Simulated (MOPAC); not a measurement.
The molecule CCl, multiplicity 2 (the spin of the measured ground state).

Seven points along R, fitted to fifth degree in 1/R; most abundant isotopes. In def2 and cc sets the state is the lowest found near the PBE0 minimum, followed along R.

The state reached by PM6 isn't checked.

The values were computed with MOPAC for PM6 (differences of heats of formation). 

Energies at PM6:

```tsv
R (Å)	E (hartree)
1.529602	0.16915241
1.570720	0.16497399
1.608549	0.16266827
1.651312	0.16160779
1.694075	0.16196031
1.743417	0.16384298
1.800983	0.16766627
```

With a reduced mass of 8.9341 u, find the minimum, the force constant and the constants.

A fifth-degree polynomial in 1/R puts the minimum at r_e = 1.6611 Å with force constant 324 N/m. Then ω_e = (1/2πc)√(k/μ) = 785 cm⁻¹ and B_e = h/(8π²cμr_e²) = 0.6839 cm⁻¹; the cubic and quartic terms give α_e = 0.0040 and ω_e x_e = 3.6 cm⁻¹.
